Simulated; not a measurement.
Input file for the program: R-CCSD(T)/aug-cc-pV(D+d)Z on SiH4 (SMILES [SiH4]). Files ending in .json are basis or fitting sets from the Basis Set Exchange.

Input:
```yaml
crystal:
  periodic: [false, false, false]
  atoms:
    - {symbol: Si, position_ang: [-0.04433032, -0.18276299, 0.20917285]}
    - {symbol: H, position_ang: [1.43163126, -0.12884760, 0.25234098]}
    - {symbol: H, position_ang: [-0.49516683, -0.20174525, -1.20284866]}
    - {symbol: H, position_ang: [-0.61763443, 1.00632505, 0.87815218]}
    - {symbol: H, position_ang: [-0.52962084, -1.40791711, 0.88265490]}
basis:
  gaussian:
    orbitals: aug-cc-pV_D+d_Z.json
magnetization: {spin_polarized: false}
correlation: {method: ccsd_t, electrons: outside_noble_gas}
scf: {lower_state_search: off}
```

Program output:

```
WARN dft: RAYON_NUM_THREADS=1 ignored (pool sized by the plan → 1); use --threads N
Functional definition: HF
these checks for a lower state are left out or cut short: stability, starts, cluster_reference, orbital_swaps, neighbouring_geometries, increment
integrals: 0.04 GiB planned
680 factors; integrals over basis functions are off by at most 9.2e-4 eV
mean field: 0.10 GiB planned
mean field evaluation 1: about -7924.6864 eV, gradient 9.7e0 eV
mean field evaluation 2: about -7924.6856 eV, gradient 9.7e0 eV
mean field evaluation 4: about -7925.3233 eV, gradient 3.2e-1 eV
mean field evaluation 8: about -7925.3241 eV, gradient 1.4e-5 eV
mean field -7925.32409362 eV, -291.2502884629 hartree, gradient 5.6e-7 eV, S^2 0.000000; 0 other end points of the search recorded, 0 dependent functions left out
5 core orbitals not correlated
reference -7925.32409362 eV, -291.2502884629 hartree; 4, 4 occupied and 59, 59 virtual orbitals, 680 factors
second order -3.30606715 eV of doubles, -0.00000000 eV of singles
coupled cluster: 0.14 GiB planned
cycle   1  -3.94728104 eV  change   -6.4e-1 eV  update   5.6e-2
cycle   2  -4.17210176 eV  change   -2.2e-1 eV  update   1.9e-2
cycle   3  -4.17603497 eV  change   -3.9e-3 eV  update   4.2e-3
cycle   4  -4.17490875 eV  change    1.1e-3 eV  update   1.4e-3
cycle   5  -4.17471372 eV  change    2.0e-4 eV  update   4.0e-4
cycle   6  -4.17466882 eV  change    4.5e-5 eV  update   8.0e-5
cycle   7  -4.17467559 eV  change   -6.8e-6 eV  update   2.0e-5
cycle   8  -4.17468035 eV  change   -4.8e-6 eV  update   4.8e-6
perturbative correction -0.07871537 eV, -0.0028927366 hartree
Total energy: -7929.57748934 eV, -291.4065978726 hartree
Checks for a lower state left out: stability, starts, cluster_reference, orbital_swaps, neighbouring_geometries, increment
```

The run converged.

Cost: around 0.7 core-seconds (rough).
